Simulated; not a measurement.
The input, for the program:

```yaml
crystal:
  periodic: [false, false, false]
  atoms:
    - {symbol: Ge, position_ang: [-0.067322, 0.000000, 0.699457]}
    - {symbol: B, position_ang: [0.376670, -0.000002, -4.443413]}
    - {symbol: H, position_ang: [0.375855, 1.276988, 1.417231]}
    - {symbol: H, position_ang: [0.375855, -1.276987, 1.417232]}
    - {symbol: H, position_ang: [0.059957, -0.000002, -5.583486]}
basis:
  gaussian: {orbitals: cc-pVDZ}
magnetization: {spin_polarized: true, initial_magnetization: 0}
hamiltonian: {xc: {name: wB97M-V}}
output: {forces: true, orbitals: {seedname: orbitals}}
```

```sh
$ dft run in.yaml --threads 1 --pin off --events-out ev --progress --plain --max-ram 2816MiB --backend cpu
```

Log:

```
  # Of w^i u^j: cxij and so on, Table III.
  gx(w, u) = 1 - cx + cx01*u + cx10*w
  gss(w, u) = css00 + css04*u^4 + css10*w + css20*w^2 + css43*w^4*u^3
  gos(w, u) = cos00 + cos10*w + (cos20 + cos21*u)*w^2 + (cos60 + cos61*u)*w^6
      + integral(e_c_pw_mod_opposite_spin*gos(b97_w_opposite, b97_u_opposite)) + vv10(b, c)
590 factors; integrals over basis functions are off by at most 1.0e-3 eV
188 factors; integrals over basis functions are off by at most 1.5e-5 eV
mean field evaluation 1: about -57231.9609 eV, gradient 5.6e0 eV
mean field evaluation 2: about -57232.2004 eV, gradient 1.3e0 eV
mean field evaluation 4: about -57232.2378 eV, gradient 4.5e-1 eV
mean field evaluation 8: about -57232.2400 eV, gradient 1.4e-2 eV
mean field evaluation 16: about -57232.2400 eV, gradient 1.9e-4 eV
mean field evaluation 32: about -57232.0724 eV, gradient 1.2e0 eV
mean field -57232.23997944 eV, -2103.2460258387 hartree, gradient 4.7e-6 eV, S^2 0.000000; 3 other end points of the search recorded, 0 dependent functions left out
the calculation of the forces begins
reference -57232.24002534 eV, -2103.2460275256 hartree; 20, 20 occupied and 36, 36 virtual orbitals, 590 factors
Total energy: -57232.24002534 eV, -2103.2460275256 hartree
Atom 0 at    -0.067322     0.000000     0.699457 Å, force    -1.471482    -0.000001    -2.202627 eV/Å
Atom 1 at     0.376670    -0.000002    -4.443413 Å, force     0.464332     0.000001     1.485975 eV/Å
Atom 2 at     0.375855     1.276988     1.417231 Å, force     0.725559     0.204712     1.095332 eV/Å
Atom 3 at     0.375855    -1.276987     1.417232 Å, force     0.725559    -0.204711     1.095332 eV/Å
Atom 4 at     0.059957    -0.000002    -5.583486 Å, force    -0.443967    -0.000001    -1.474012 eV/Å
Dipole moment:    -0.010887    -0.000000    -0.215326 e Å
```

Forces (eV/Å):
```
Ge  -1.471  0.000 -2.203
B    0.464  0.000  1.486
H    0.726  0.205  1.095
H    0.726 -0.205  1.095
H   -0.444  0.000 -1.474
```

Ran on 1 thread of AMD EPYC 7R13, shared host: 10 s wall, 0.28 GiB peak host memory.
